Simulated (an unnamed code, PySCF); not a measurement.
Molecule: sum formula H5Si2O2, net charge 0, doublet state. It need not be the lowest isomer of its formula. 
Geometry from a B3LYP-D3(BJ)/def2-TZVP (unnamed code) optimisation:
SMILES: O[Si](O)[SiH3]
```xyz
9

O      0.9491     1.6249     0.2531
Si     0.5215     0.1838    -0.4467
O      1.4652    -1.0542     0.1369
Si    -1.6997    -0.4305     0.1039
H      1.3166     1.6143     1.1438
H      2.4044    -1.0629    -0.0698
H     -2.6057     0.6436    -0.3672
H     -1.8942    -0.6150     1.5665
H     -2.0413    -1.6917    -0.5952
```
Charge 0, spin multiplicity 2.


Property: enthalpy of formation at 298 K (from the atomisation energy, B3LYP-D3(BJ)/def2-TZVP harmonic zero-point and thermal terms from PySCF, and the atoms' enthalpies of formation in the G2/97 table, which holds older values for B and Si; no spin-orbit terms, and no core term in the frozen-core levels), in eV. Valence correlation only, unless marked. Open shells are spin-unrestricted. No spin-orbit coupling. No relativistic terms. The coupled-cluster limit lacks core correlation, which all-electron functionals hold. CBS marks a two-point X^-3 extrapolation of the correlation energy; Hartree-Fock from the larger set.

| level | program | enthalpy of formation at 298 K (eV) |
|---|---|---|
| HF/aug-cc-pV(T+d)Z | unnamed code | 4.54 |

Problem. Predict the CCSD(T)/CBS(aug-cc-pV(T+d)Z,aug-cc-pV(Q+d)Z) result (unnamed code).

Solution. -4.46 eV, so HF/aug-cc-pV(T+d)Z differs from it by 9.00 eV.
